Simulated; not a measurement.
System: 1T (CdI2-type) CdI2. Method: dielectric-dependent PBE hybrid (plane waves, PAW).

Numerical settings: plane-wave cutoff 460 eV, 9×9×4 k mesh (along the axes of the cell as run), Fermi–Dirac smearing 0.01 eV, exact-exchange fraction 0.187 as found, scalar-relativistic PAW data made under PBE.

Cell (measured lattice):

```yaml
crystal:
  lattice:
    - [2.12200, -3.67541, 0.00000]
    - [-4.24400, 0.00000, 0.00000]
    - [0.00000, 0.00000, 6.85900]
  atoms:
    - { symbol: Cd, position: [0.00000, 0.00000, 0.00000] }
    - { symbol: I, position: [0.33333, 0.66667, 0.24920] }
    - { symbol: I, position: [0.66667, 0.33333, 0.75080] }
```

Question: Estimate the band gap and smallest direct gap on the k points sampled that the calculation returns.

Answer: 
- band gap: 3.56 eV
- smallest direct gap on the k points sampled: 3.88 eV

Note: cell and atoms aren't relaxed at this level (pressure 1.2 GPa).

Spin–orbit coupling is not included; with these elements it can move the gap by several tenths of an eV or more.

Static lattice: no zero-point or thermal effects.

It cost very roughly 15 core-minutes of CPU time.

The program is a code for electronic structure.
